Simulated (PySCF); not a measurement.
# CH3···N2···CH3: magnetic exchange

What do calculations give for the magnetic exchange of CH3···N2···CH3?

Programs: PySCF 2.14.0, with routines of our own; each step states its level. All values are computed. Atoms count from 0.

## 1. The system as given

10 atoms, charge 0, high-spin multiplicity 3; geometry from: GFN2-xTB fragments, placed rigidly.

The system (radical pair across a spacer): CH3···N2···CH3. The radical centres are 6.24 Å apart, edge to face; the spin sites are atoms 0, 1, 2, 3 (1 unpaired) and atoms 4, 5, 6, 7 (1 unpaired).

## 2. Magnetic exchange: CASSCF and SC-NEVPT2/def2-SVP (2,2)

Job settings and geometry (Å):

```
{"job": {"kind": "cas", "basis": "def2-SVP", "active": "magnetic", "zfs": true}, "charge": 0, "high_spin_multiplicity": 3, "spin_sites": [[[0, 1, 2, 3], 1], [[4, 5, 6, 7], 1]]}
C     -0.000100    -0.000000    -3.121500
H      0.651900    -0.845200    -3.121800
H      0.406000     0.987100    -3.121800
H     -1.058100    -0.142000    -3.121800
C     -0.000100    -0.000000     3.121700
H     -0.422400     0.732000     2.469700
H      0.493700    -0.854800     2.715700
H     -0.070800     0.123000     4.179700
N     -0.000100    -0.000000    -0.549000
N     -0.000100    -0.000000     0.549200
```

With the program's defaults for keys left out, this is: CASSCF and SC-NEVPT2/def2-SVP spin states, gas phase.

Started as:

```console
OMP_NUM_THREADS=1 python exch_run.py task.json out
```

This one command runs all jobs of the session in turn.

The program printed:

```text
start orbitals: natural orbitals of the high-spin HF determinant (converged)
active space: 2 electrons in 2 orbitals, 15 closed; orbitals optimised for multiplicities 3 1
macro   0  E = -187.8776288273  dE =  0.000e+00  |g| = 1.585e-02
macro   1  E = -187.8776747629  dE = -4.594e-05  |g| = 6.640e-03
macro   2  E = -187.8776859436  dE = -1.118e-05  |g| = 1.957e-03
macro   3  E = -187.8776863521  dE = -4.085e-07  |g| = 5.083e-04
macro   4  E = -187.8776863917  dE = -3.955e-08  |g| = 1.736e-04
CASSCF converged, mean energy = -187.8776863917
2S+1 = 3  root 0  E(CAS) = -187.87768922  E(NEVPT2) = -188.45580538  occupations 1.000 1.000
2S+1 = 1  root 0  E(CAS) = -187.87768356  E(NEVPT2) = -188.45579857  occupations 1.000 1.000
2S+1 = 1  root 1  E(CAS) = -187.43443114  E(NEVPT2) = -188.22349844  occupations 2.000 0.000
2S+1 = 1  root 2  E(CAS) = -187.40229546  E(NEVPT2) = -188.17610182  occupations 2.000 0.000
D(spin-spin) = -0.0113 cm-1, E/D = 0.010
D(spin-orbit) = 0.0000 cm-1, D(total) = -0.0113 cm-1, E/D = 0.010
```

It took 3.1 s on 1 thread of Intel Xeon Platinum 8175M at 2.50GHz, shared host.

In short:

| quantity | value |
| --- | --- |
| J (CASSCF) | 1 cm⁻¹ |
| J (NEVPT2) | 1 cm⁻¹ |
| low less high spin (NEVPT2) | 0.0 kcal/mol |
| diradical index y0 | 1.00 |
| zero-field D | -0.011 cm⁻¹ |

Mulliken spin populations of the high-spin state:

| atom | value (e) |
| --- | --- |
| C0 | 0.98 |
| H1 | 0.01 |
| H2 | 0.01 |
| H3 | 0.01 |
| C4 | 0.98 |
| H5 | 0.01 |
| H6 | 0.01 |
| H7 | 0.01 |
| N8 | 0.00 |
| N9 | 0.00 |

## 3. Magnetic exchange: HF/def2-SVP

The job, as its differences from that of step 2:

```diff
@@ -1,2 +1,2 @@
-{"job": {"kind": "cas", "basis": "def2-SVP", "active": "magnetic", "zfs": true}, "charge": 0, "high_spin_multiplicity": 3, "spin_sites": [[[0, 1, 2, 3], 1], [[4, 5, 6, 7], 1]]}
+{"job": {"kind": "bs", "xc": "HF", "basis": "def2-SVP", "rks": true}, "charge": 0, "high_spin_multiplicity": 3, "spin_sites": [[[0, 1, 2, 3], 1], [[4, 5, 6, 7], 1]]}
 C     -0.000100    -0.000000    -3.121500
```

With the program's defaults for keys left out, this is: HF/def2-SVP high-spin, broken-symmetry and restricted single points, gas phase.

The program printed:

```text
high-spin state, multiplicity 3
final grid: 76632 points
cycle   1  E = -187.8219245991  dE = -2.668e-01  |g| = 2.938e-01  |ddm| = 2.091e+00
cycle   2  E = -187.8795595203  dE = -5.763e-02  |g| = 8.374e-02  |ddm| = 3.272e-01
cycle   3  E = -187.8847494806  dE = -5.190e-03  |g| = 2.857e-02  |ddm| = 1.037e-01
cycle   4  E = -187.8857311480  dE = -9.817e-04  |g| = 1.115e-02  |ddm| = 4.747e-02
cycle   5  E = -187.8859456203  dE = -2.145e-04  |g| = 5.681e-03  |ddm| = 2.535e-02
cycle   6  E = -187.8859803349  dE = -3.471e-05  |g| = 2.795e-03  |ddm| = 9.023e-03
cycle   7  E = -187.8859919203  dE = -1.159e-05  |g| = 9.315e-04  |ddm| = 6.246e-03
cycle   8  E = -187.8859939328  dE = -2.013e-06  |g| = 7.162e-04  |ddm| = 1.900e-03
cycle   9  E = -187.8859955637  dE = -1.631e-06  |g| = 6.413e-04  |ddm| = 1.461e-03
cycle  10  E = -187.8859980061  dE = -2.442e-06  |g| = 5.535e-04  |ddm| = 2.318e-03
cycle  11  E = -187.8860043523  dE = -6.346e-06  |g| = 1.780e-04  |ddm| = 1.023e-02
cycle  12  E = -187.8860048544  dE = -5.021e-07  |g| = 5.406e-05  |ddm| = 3.335e-03
cycle  13  E = -187.8860048666  dE = -1.216e-08  |g| = 3.195e-05  |ddm| = 3.980e-04
cycle  14  E = -187.8860048698  dE = -3.235e-09  |g| = 2.087e-05  |ddm| = 1.181e-04
converged SCF energy = -187.8860048698

broken-symmetry state, M_S = 0, start: spins of the second site flipped
final grid: 76632 points
cycle   1  E = -187.8842785949  dE = -6.650e-03  |g| = 3.419e-02  |ddm| = 1.193e-01
cycle   2  E = -187.8853872387  dE = -1.109e-03  |g| = 1.752e-02  |ddm| = 4.623e-02
cycle   3  E = -187.8858712885  dE = -4.840e-04  |g| = 6.852e-03  |ddm| = 3.806e-02
cycle   4  E = -187.8859688546  dE = -9.757e-05  |g| = 1.546e-03  |ddm| = 2.039e-02
cycle   5  E = -187.8859730186  dE = -4.164e-06  |g| = 7.412e-04  |ddm| = 3.417e-03
cycle   6  E = -187.8859743070  dE = -1.288e-06  |g| = 5.840e-04  |ddm| = 1.626e-03
cycle   7  E = -187.8859748593  dE = -5.522e-07  |g| = 4.998e-04  |ddm| = 6.643e-04
cycle   8  E = -187.8859761410  dE = -1.282e-06  |g| = 4.348e-04  |ddm| = 1.579e-03
cycle   9  E = -187.8859797571  dE = -3.616e-06  |g| = 1.826e-04  |ddm| = 6.976e-03
cycle  10  E = -187.8859802700  dE = -5.129e-07  |g| = 1.014e-04  |ddm| = 2.883e-03
cycle  11  E = -187.8859803238  dE = -5.379e-08  |g| = 7.624e-05  |ddm| = 5.578e-04
cycle  12  E = -187.8859803621  dE = -3.833e-08  |g| = 4.429e-05  |ddm| = 4.594e-04
cycle  13  E = -187.8859803772  dE = -1.507e-08  |g| = 1.767e-05  |ddm| = 3.584e-04
cycle  14  E = -187.8859803786  dE = -1.480e-09  |g| = 7.917e-06  |ddm| = 9.747e-05
converged SCF energy = -187.8859803786

<S^2> high spin = 2.0237, broken symmetry = 1.0226
E(HS) - E(BS) = -5.38 cm-1
J_noodleman = 5.38 cm-1
J_unprojected = 2.69 cm-1
J_yamaguchi = 5.37 cm-1

restricted closed-shell singlet
final grid: 76632 points
cycle   1  E = -186.9186963054  dE =  5.123e-01  |g| = 1.404e+00  |ddm| = 2.188e+00
cycle   2  E = -186.6111494996  dE =  3.075e-01  |g| = 1.812e+00  |ddm| = 3.034e+00
cycle   3  E = -187.4436164457  dE = -8.325e-01  |g| = 6.339e-01  |ddm| = 1.431e+00
cycle   4  E = -187.3310002733  dE =  1.126e-01  |g| = 7.893e-01  |ddm| = 1.970e+00
cycle   5  E = -187.4888031648  dE = -1.578e-01  |g| = 5.226e-01  |ddm| = 1.957e+00
cycle   6  E = -187.3826098308  dE =  1.062e-01  |g| = 6.833e-01  |ddm| = 1.950e+00
cycle   7  E = -187.5009068960  dE = -1.183e-01  |g| = 4.870e-01  |ddm| = 1.953e+00
cycle   8  E = -187.5026224797  dE = -1.716e-03  |g| = 4.905e-01  |ddm| = 1.232e-01
cycle   9  E = -187.5019138328  dE =  7.086e-04  |g| = 4.893e-01  |ddm| = 1.794e-01
cycle  10  E = -187.5055365082  dE = -3.623e-03  |g| = 4.743e-01  |ddm| = 1.329e-01
cycle  11  E = -187.4006332279  dE =  1.049e-01  |g| = 6.433e-01  |ddm| = 1.951e+00
cycle  12  E = -187.5653154968  dE = -1.647e-01  |g| = 4.332e-01  |ddm| = 1.829e+00
cycle  13  E = -187.6138723678  dE = -4.856e-02  |g| = 3.456e-01  |ddm| = 3.185e-01
cycle  14  E = -187.6000465303  dE =  1.383e-02  |g| = 3.974e-01  |ddm| = 6.855e-02
cycle  15  E = -187.6543605469  dE = -5.431e-02  |g| = 1.612e-01  |ddm| = 3.079e-01
cycle  16  E = -187.6643928197  dE = -1.003e-02  |g| = 3.057e-02  |ddm| = 1.637e-01
cycle  17  E = -187.6646597494  dE = -2.669e-04  |g| = 2.002e-02  |ddm| = 3.136e-02
cycle  18  E = -187.6647795274  dE = -1.198e-04  |g| = 7.549e-03  |ddm| = 1.732e-02
cycle  19  E = -187.6647954201  dE = -1.589e-05  |g| = 4.028e-03  |ddm| = 6.617e-03
cycle  20  E = -187.6648009847  dE = -5.565e-06  |g| = 5.449e-04  |ddm| = 5.456e-03
cycle  21  E = -187.6648010671  dE = -8.236e-08  |g| = 2.430e-04  |ddm| = 4.193e-04
cycle  22  E = -187.6648010864  dE = -1.938e-08  |g| = 6.118e-05  |ddm| = 2.439e-04
cycle  23  E = -187.6648010878  dE = -1.308e-09  |g| = 3.611e-06  |ddm| = 7.145e-05
converged SCF energy = -187.6648010878
```

Wall time 2.1 s (1 thread of Intel Xeon Platinum 8175M at 2.50GHz, shared host).

From this job:

| quantity | value |
| --- | --- |
| J (Yamaguchi) | 5 cm⁻¹ |
| low less high spin, projected | 0.0 kcal/mol |
| closed shell less high spin (no spin gap: the broken-symmetry state lies far lower) | 138.8 kcal/mol |

## 4. Magnetic exchange: B3LYP/def2-SVP

The job, as its differences from that of step 3:

```diff
@@ -1,2 +1,2 @@
-{"job": {"kind": "bs", "xc": "HF", "basis": "def2-SVP", "rks": true}, "charge": 0, "high_spin_multiplicity": 3, "spin_sites": [[[0, 1, 2, 3], 1], [[4, 5, 6, 7], 1]]}
+{"job": {"kind": "bs", "xc": "B3LYP", "grid": 1, "basis": "def2-SVP", "rks": true}, "charge": 0, "high_spin_multiplicity": 3, "spin_sites": [[[0, 1, 2, 3], 1], [[4, 5, 6, 7], 1]]}
 C     -0.000100    -0.000000    -3.121500
```

Method: B3LYP/def2-SVP high-spin, broken-symmetry and restricted single points, gas phase.

The program printed:

```text
high-spin state, multiplicity 3
final grid: 35432 points
cycle   1  E = -189.0309335697  dE = -1.480e-02  |g| = 5.431e-02  |ddm| = 3.447e-01
cycle   2  E = -189.0316286702  dE = -6.951e-04  |g| = 4.323e-02  |ddm| = 1.210e-01
cycle   3  E = -189.0326269119  dE = -9.982e-04  |g| = 6.369e-03  |ddm| = 4.767e-02
cycle   4  E = -189.0326412217  dE = -1.431e-05  |g| = 5.505e-03  |ddm| = 8.240e-03
cycle   5  E = -189.0326528273  dE = -1.161e-05  |g| = 3.033e-03  |ddm| = 5.490e-03
cycle   6  E = -189.0326585367  dE = -5.709e-06  |g| = 4.668e-04  |ddm| = 3.175e-03
cycle   7  E = -189.0326590617  dE = -5.250e-07  |g| = 2.029e-04  |ddm| = 1.096e-03
cycle   8  E = -189.0326591963  dE = -1.346e-07  |g| = 7.709e-05  |ddm| = 6.442e-04
cycle   9  E = -189.0326592147  dE = -1.843e-08  |g| = 4.122e-05  |ddm| = 3.025e-04
cycle  10  E = -189.0326592159  dE = -1.199e-09  |g| = 5.901e-06  |ddm| = 5.532e-05
converged SCF energy = -189.0326592159

broken-symmetry state, M_S = 0, start: spins of the second site flipped
final grid: 35432 points
cycle   1  E = -189.0324727832  dE = -2.709e-03  |g| = 1.106e-02  |ddm| = 8.646e-02
cycle   2  E = -189.0326236613  dE = -1.509e-04  |g| = 3.923e-03  |ddm| = 1.962e-02
cycle   3  E = -189.0326446933  dE = -2.103e-05  |g| = 2.105e-03  |ddm| = 9.271e-03
cycle   4  E = -189.0326471150  dE = -2.422e-06  |g| = 1.002e-03  |ddm| = 2.638e-03
cycle   5  E = -189.0326471537  dE = -3.868e-08  |g| = 1.070e-03  |ddm| = 1.319e-03
cycle   6  E = -189.0326476257  dE = -4.720e-07  |g| = 3.632e-05  |ddm| = 7.316e-04
cycle   7  E = -189.0326476291  dE = -3.318e-09  |g| = 2.110e-05  |ddm| = 8.713e-05
converged SCF energy = -189.0326476291

<S^2> high spin = 2.0070, broken symmetry = 1.0069
E(HS) - E(BS) = -2.54 cm-1
J_noodleman = 2.54 cm-1
J_unprojected = 1.27 cm-1
J_yamaguchi = 2.54 cm-1

restricted closed-shell singlet
final grid: 35432 points
cycle   1  E = -180.2317796035  dE =  8.370e+00  |g| = 3.869e+00  |ddm| = 1.559e+01
cycle   2  E = -128.7786411701  dE =  5.145e+01  |g| = 8.507e+00  |ddm| = 2.332e+01
cycle   3  E = -171.6939296585  dE = -4.292e+01  |g| = 3.845e+00  |ddm| = 1.785e+01
cycle   4  E = -169.4558818566  dE =  2.238e+00  |g| = 5.246e+00  |ddm| = 1.754e+01
cycle   5  E = -187.6042288112  dE = -1.815e+01  |g| = 1.924e+00  |ddm| = 1.264e+01
cycle   6  E = -188.3559145178  dE = -7.517e-01  |g| = 1.016e+00  |ddm| = 1.155e+00
cycle   7  E = -188.4938941487  dE = -1.380e-01  |g| = 9.323e-01  |ddm| = 2.222e+00
cycle   8  E = -188.4960635037  dE = -2.169e-03  |g| = 8.317e-01  |ddm| = 2.005e+00
cycle   9  E = -188.4318892300  dE =  6.417e-02  |g| = 9.628e-01  |ddm| = 1.992e+00
cycle  10  E = -188.5103092830  dE = -7.842e-02  |g| = 8.428e-01  |ddm| = 1.996e-01
cycle  11  E = -188.6421226966  dE = -1.318e-01  |g| = 5.980e-01  |ddm| = 4.241e-01
cycle  12  E = -188.4953902666  dE =  1.467e-01  |g| = 8.240e-01  |ddm| = 1.907e+00
cycle  13  E = -188.5415631115  dE = -4.617e-02  |g| = 7.218e-01  |ddm| = 1.696e-01
cycle  14  E = -188.5166138835  dE =  2.495e-02  |g| = 7.711e-01  |ddm| = 8.928e-02
cycle  15  E = -188.6535582735  dE = -1.369e-01  |g| = 5.833e-01  |ddm| = 1.912e+00
cycle  16  E = -188.6231370824  dE =  3.042e-02  |g| = 6.461e-01  |ddm| = 1.097e-01
cycle  17  E = -188.6538706166  dE = -3.073e-02  |g| = 5.844e-01  |ddm| = 1.245e-01
cycle  18  E = -188.5255523231  dE =  1.283e-01  |g| = 7.497e-01  |ddm| = 1.912e+00
cycle  19  E = -188.5069179786  dE =  1.863e-02  |g| = 8.586e-01  |ddm| = 1.968e+00
cycle  20  E = -188.5108645815  dE = -3.947e-03  |g| = 8.515e-01  |ddm| = 1.676e-02
cycle  21  E = -188.5290609265  dE = -1.820e-02  |g| = 8.204e-01  |ddm| = 6.188e-02
cycle  22  E = -188.5035872881  dE =  2.547e-02  |g| = 7.992e-01  |ddm| = 1.967e+00
cycle  23  E = -188.4872022768  dE =  1.639e-02  |g| = 8.289e-01  |ddm| = 5.827e-02
cycle  24  E = -188.5025670637  dE = -1.536e-02  |g| = 8.658e-01  |ddm| = 1.999e+00
cycle  25  E = -188.4544800906  dE =  4.809e-02  |g| = 9.421e-01  |ddm| = 1.269e-01
cycle  26  E = -188.3876855496  dE =  6.679e-02  |g| = 1.039e+00  |ddm| = 1.634e-01
cycle  27  E = -188.5042626153  dE = -1.166e-01  |g| = 7.927e-01  |ddm| = 2.090e+00
cycle  28  E = -188.4694606786  dE =  3.480e-02  |g| = 9.201e-01  |ddm| = 2.021e+00
cycle  29  E = -188.4039148768  dE =  6.555e-02  |g| = 1.018e+00  |ddm| = 1.738e-01
cycle  30  E = -188.4423877599  dE = -3.847e-02  |g| = 9.604e-01  |ddm| = 9.920e-02
cycle  31  E = -188.5119126608  dE = -6.952e-02  |g| = 7.796e-01  |ddm| = 2.026e+00
cycle  32  E = -188.4864294033  dE =  2.548e-02  |g| = 8.250e-01  |ddm| = 9.037e-02
cycle  33  E = -188.6150790839  dE = -1.286e-01  |g| = 6.580e-01  |ddm| = 1.932e+00
cycle  34  E = -188.6131062611  dE =  1.973e-03  |g| = 6.662e-01  |ddm| = 4.480e-02
cycle  35  E = -188.6133210211  dE = -2.148e-04  |g| = 6.663e-01  |ddm| = 5.172e-03
SCF not converged, last energy = -188.6133210211
restart with level shift 0.3
final grid: 35432 points
cycle   1  E = -187.8768601152  dE =  7.247e-01  |g| = 1.662e+00  |ddm| = 2.237e+00
cycle   2  E = -180.0461024444  dE =  7.831e+00  |g| = 4.605e+00  |ddm| = 1.018e+01
cycle   3  E = -187.4904857348  dE = -7.444e+00  |g| = 2.087e+00  |ddm| = 9.168e+00
cycle   4  E = -188.2374333213  dE = -7.469e-01  |g| = 1.249e+00  |ddm| = 1.233e+00
cycle   5  E = -188.5619296599  dE = -3.245e-01  |g| = 7.726e-01  |ddm| = 7.859e-01
cycle   6  E = -188.7084898121  dE = -1.466e-01  |g| = 3.937e-01  |ddm| = 5.558e-01
cycle   7  E = -188.3310090901  dE =  3.775e-01  |g| = 1.079e+00  |ddm| = 1.932e+00
cycle   8  E = -188.3943740091  dE = -6.336e-02  |g| = 9.831e-01  |ddm| = 1.960e-01
cycle   9  E = -188.5181237997  dE = -1.237e-01  |g| = 7.644e-01  |ddm| = 3.550e-01
cycle  10  E = -188.6187308536  dE = -1.006e-01  |g| = 5.294e-01  |ddm| = 3.745e-01
...
cycle  60  E = -188.2271935777  dE =  2.952e-02  |g| = 1.248e+00  |ddm| = 6.375e-02
cycle  61  E = -188.2224252580  dE =  4.768e-03  |g| = 1.251e+00  |ddm| = 2.855e-02
cycle  62  E = -188.2361142517  dE = -1.369e-02  |g| = 1.235e+00  |ddm| = 3.174e-02
cycle  63  E = -188.2326399921  dE =  3.474e-03  |g| = 1.239e+00  |ddm| = 9.186e-03
cycle  64  E = -188.5123122710  dE = -2.797e-01  |g| = 8.398e-01  |ddm| = 6.616e-01
cycle  65  E = -188.3513318172  dE =  1.610e-01  |g| = 1.062e+00  |ddm| = 2.086e+00
cycle  66  E = -188.3680952669  dE = -1.676e-02  |g| = 1.023e+00  |ddm| = 1.604e-01
cycle  67  E = -188.4075808805  dE = -3.949e-02  |g| = 9.601e-01  |ddm| = 1.218e-01
cycle  68  E = -188.5385555211  dE = -1.310e-01  |g| = 7.202e-01  |ddm| = 3.937e-01
cycle  69  E = -188.4606654303  dE =  7.789e-02  |g| = 9.352e-01  |ddm| = 1.964e+00
cycle  70  E = -188.3548819525  dE =  1.058e-01  |g| = 1.090e+00  |ddm| = 2.736e-01
SCF not converged, last energy = -188.3548819525
```

It took 21 s on 1 thread of Intel Xeon Platinum 8175M at 2.50GHz, shared host; peak memory 0.31 GiB.

The closed-shell SCF did not converge, so its energy is left aside; the high-spin and broken-symmetry states did.

In short:

| quantity | value |
| --- | --- |
| J (Yamaguchi) | 3 cm⁻¹ |
| low less high spin, projected | 0.0 kcal/mol |

## 5. Magnetic exchange: HF/def2-SVP in dichloromethane

The job, as its differences from that of step 4:

```diff
@@ -1,2 +1,2 @@
-{"job": {"kind": "bs", "xc": "B3LYP", "grid": 1, "basis": "def2-SVP", "rks": true}, "charge": 0, "high_spin_multiplicity": 3, "spin_sites": [[[0, 1, 2, 3], 1], [[4, 5, 6, 7], 1]]}
+{"job": {"kind": "bs", "xc": "HF", "basis": "def2-SVP", "rks": true, "solvent": "dichloromethane"}, "charge": 0, "high_spin_multiplicity": 3, "spin_sites": [[[0, 1, 2, 3], 1], [[4, 5, 6, 7], 1]]}
 C     -0.000100    -0.000000    -3.121500
```

Level: HF/def2-SVP high-spin, broken-symmetry and restricted single points, IEF-PCM dichloromethane.

The program printed:

```text
high-spin state, multiplicity 3
final grid: 76632 points
cycle   1  E = -187.8246000615  dE = -2.692e-01  |g| = 2.919e-01  |ddm| = 2.091e+00
cycle   2  E = -187.8814648117  dE = -5.686e-02  |g| = 8.301e-02  |ddm| = 3.323e-01
cycle   3  E = -187.8865501553  dE = -5.085e-03  |g| = 2.830e-02  |ddm| = 1.040e-01
cycle   4  E = -187.8875015195  dE = -9.514e-04  |g| = 1.140e-02  |ddm| = 4.665e-02
cycle   5  E = -187.8876864529  dE = -1.849e-04  |g| = 7.460e-03  |ddm| = 2.144e-02
cycle   6  E = -187.8877473191  dE = -6.087e-05  |g| = 2.471e-03  |ddm| = 1.243e-02
cycle   7  E = -187.8877595900  dE = -1.227e-05  |g| = 9.123e-04  |ddm| = 6.777e-03
cycle   8  E = -187.8877615738  dE = -1.984e-06  |g| = 7.229e-04  |ddm| = 1.834e-03
cycle   9  E = -187.8877632783  dE = -1.704e-06  |g| = 6.502e-04  |ddm| = 1.497e-03
cycle  10  E = -187.8877659635  dE = -2.685e-06  |g| = 5.566e-04  |ddm| = 2.526e-03
cycle  11  E = -187.8877725535  dE = -6.590e-06  |g| = 1.678e-04  |ddm| = 1.078e-02
cycle  12  E = -187.8877729813  dE = -4.278e-07  |g| = 5.168e-05  |ddm| = 3.095e-03
cycle  13  E = -187.8877729920  dE = -1.073e-08  |g| = 3.099e-05  |ddm| = 3.719e-04
cycle  14  E = -187.8877729950  dE = -2.998e-09  |g| = 2.089e-05  |ddm| = 1.082e-04
converged SCF energy = -187.8877729950

broken-symmetry state, M_S = 0, start: spins of the second site flipped
final grid: 76632 points
cycle   1  E = -187.8860671390  dE = -6.619e-03  |g| = 3.408e-02  |ddm| = 1.193e-01
cycle   2  E = -187.8871649476  dE = -1.098e-03  |g| = 1.741e-02  |ddm| = 4.603e-02
cycle   3  E = -187.8876408216  dE = -4.759e-04  |g| = 6.790e-03  |ddm| = 3.769e-02
cycle   4  E = -187.8877363499  dE = -9.553e-05  |g| = 1.524e-03  |ddm| = 2.011e-02
cycle   5  E = -187.8877404506  dE = -4.101e-06  |g| = 7.380e-04  |ddm| = 3.361e-03
cycle   6  E = -187.8877417997  dE = -1.349e-06  |g| = 5.695e-04  |ddm| = 1.668e-03
cycle   7  E = -187.8877423778  dE = -5.782e-07  |g| = 5.065e-04  |ddm| = 6.767e-04
cycle   8  E = -187.8877437118  dE = -1.334e-06  |g| = 4.408e-04  |ddm| = 1.621e-03
cycle   9  E = -187.8877475170  dE = -3.805e-06  |g| = 1.820e-04  |ddm| = 7.298e-03
cycle  10  E = -187.8877480244  dE = -5.073e-07  |g| = 1.019e-04  |ddm| = 2.884e-03
cycle  11  E = -187.8877480797  dE = -5.534e-08  |g| = 7.573e-05  |ddm| = 5.756e-04
cycle  12  E = -187.8877481169  dE = -3.723e-08  |g| = 4.477e-05  |ddm| = 4.472e-04
cycle  13  E = -187.8877481323  dE = -1.540e-08  |g| = 1.773e-05  |ddm| = 3.608e-04
cycle  14  E = -187.8877481339  dE = -1.531e-09  |g| = 7.678e-06  |ddm| = 1.018e-04
converged SCF energy = -187.8877481339

<S^2> high spin = 2.0235, broken symmetry = 1.0224
E(HS) - E(BS) = -5.46 cm-1
J_noodleman = 5.46 cm-1
J_unprojected = 2.73 cm-1
J_yamaguchi = 5.45 cm-1

restricted closed-shell singlet
final grid: 76632 points
cycle   1  E = -187.1744695524  dE =  4.065e-01  |g| = 1.260e+00  |ddm| = 2.071e+00
cycle   2  E = -186.9941333586  dE =  1.803e-01  |g| = 1.538e+00  |ddm| = 2.625e+00
cycle   3  E = -187.6026947037  dE = -6.086e-01  |g| = 5.622e-01  |ddm| = 1.114e+00
cycle   4  E = -187.6878201425  dE = -8.513e-02  |g| = 2.474e-01  |ddm| = 4.311e-01
cycle   5  E = -187.7054704824  dE = -1.765e-02  |g| = 8.053e-02  |ddm| = 2.489e-01
cycle   6  E = -187.7074731914  dE = -2.003e-03  |g| = 2.273e-02  |ddm| = 8.334e-02
cycle   7  E = -187.7076708452  dE = -1.977e-04  |g| = 8.454e-03  |ddm| = 3.263e-02
cycle   8  E = -187.7077002392  dE = -2.939e-05  |g| = 1.251e-03  |ddm| = 1.443e-02
cycle   9  E = -187.7077009173  dE = -6.781e-07  |g| = 2.387e-04  |ddm| = 1.952e-03
cycle  10  E = -187.7077009527  dE = -3.535e-08  |g| = 5.630e-05  |ddm| = 4.899e-04
cycle  11  E = -187.7077009580  dE = -5.306e-09  |g| = 2.123e-05  |ddm| = 2.229e-04
converged SCF energy = -187.7077009580
```

It took 4.9 s on 1 thread of Intel Xeon Platinum 8175M at 2.50GHz, shared host; peak memory 0.35 GiB.

Key values:

| quantity | value |
| --- | --- |
| J (Yamaguchi) | 5 cm⁻¹ |
| low less high spin, projected | 0.0 kcal/mol |
| closed shell less high spin (no spin gap: the broken-symmetry state lies far lower) | 113.0 kcal/mol |

(Continued in part 2 of 2.)
